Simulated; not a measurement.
`CCC=S` → `CC=S` + `[CH2]` (triplet) at 298.15 K and 1 bar (formal loss of a carbene).

Gas-phase electronic energies from the program, PBE0-D4/def2-TZVP geometries. CBS: MP2 limit from def2 TZ/QZ plus the TZ coupled-cluster correction, frozen cores. This one scheme is used for every species. Triplets are unrestricted, without spin–orbit coupling. Each species was taken in one conformer, which may not be the lowest.

| species | CCSD(T)/CBS energy (Eh) | H − E (kJ/mol) | S (J/(mol·K)) |
| --- | --- | --- | --- |
| `CCC=S` | -515.52102 | 233.0 | 306.1 |
| `CC=S` | -476.26007 | 153.8 | 272.4 |
| `[CH2]` (triplet) | -39.09499 | 55.4 | 195.3 |

H − E and S are ideal-gas, rigid-rotor, harmonic terms from PBE0-D4/def2-TZVP, for one conformer and one mirror image of each species, with the whole ground term of open shells counted as degenerate. 1 Eh = 2625.50 kJ/mol, R = 8.31446 J/(mol·K).

By hand: ΔE, ΔH, ΔS and ΔG.

ΔE = (-476.26007) + (-39.09499) − (-515.52102) = 0.16596 Eh = 435.7 kJ/mol. Δ(H − E) = 153.8 + 55.4 − 233.0 = -23.8, so ΔH = 411.9 kJ/mol. ΔS = 272.4 + 195.3 − 306.1 = 161.6 J/(mol·K). ΔG = 411.9 − 298.15 × (161.6)/1000 = 363.7 kJ/mol.

By hand: the equilibrium constant, and the temperature at which ΔG would vanish if ΔH and ΔS stayed fixed.

log₁₀ K = −ΔG/(RT ln 10) = -63.7. ΔG = 0 at ΔH/ΔS = 2549 K, far beyond where these terms or the molecules hold.

The number of gas molecules changes by +1, which sets the sign of ΔS. A doubt of 5 kJ/mol in ΔE shifts log₁₀ K by 0.9 here. Other conformers and mirror images would add mixing entropy, several J/(mol·K) or more a flexible species. A triplet takes part, so the spin changes. These are equilibria of isolated gas molecules and say nothing of rates. Largest T1 diagnostic: 0.016 (customary marks: 0.02 for closed shells, 0.045 for open ones).

Wall-clock times of runs on species here (3 to 10 atoms): PBE0-D4/def2-TZVP relaxation (3 runs), 2.4 to 31 s each; PBE0-D4/def2-TZVP vibrational analysis (3 runs), 1.9 s to 2.3 min each. They ran on 2 to 4 threads of various AMD EPYC and Arm Neoverse processors. The hosts were shared, so the times are rough. The program was a development build.
